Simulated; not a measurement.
Coupled-cluster diagnostics for [SiH3]- (SiH3⁻).

Geometry of the singlet (PBE0-D4/def2-TZVPD):

```xyz
4

Si    0.6056   -0.1351    0.0279
H    -0.2515   -0.4289   -1.2239
H     0.0702    1.3057    0.1884
H    -0.4243   -0.7416    1.0076
```

Correlated methods freeze 5 core orbitals.

Task: Estimate the CCSD(T) correlation energy, the shares of MP2 and (T), T1 and the reference's ⟨S²⟩ for: charge -1, singlet, own geometry in def2-TZVPPD; charge 0, doublet, vertical in def2-TZVPPD; and the rough time on 4 threads of Arm Neoverse V1 on a shared host.

Result: 
```json
{"state": "charge -1, singlet, own geometry", "basis": "def2-TZVPPD", "correlation (eV)": "-5.125", "MP2 share (%)": "81.3", "(T) share (%)": "3.3", "T1": "0.016", "⟨S²⟩ (pure)": "0.00 (0.00)", "wall time": "0.65 s"}
{"state": "charge 0, doublet, vertical", "basis": "def2-TZVPPD", "correlation (eV)": "-4.099", "MP2 share (%)": "79.3", "(T) share (%)": "2.7", "T1": "0.016", "⟨S²⟩ (pure)": "0.75 (0.75)", "wall time": "1.4 s"}
```
Customary marks for T1 are 0.02 (closed shells), 0.045 (open shells) and about 0.05 (3d metals). T1 stays under 0.02 throughout.
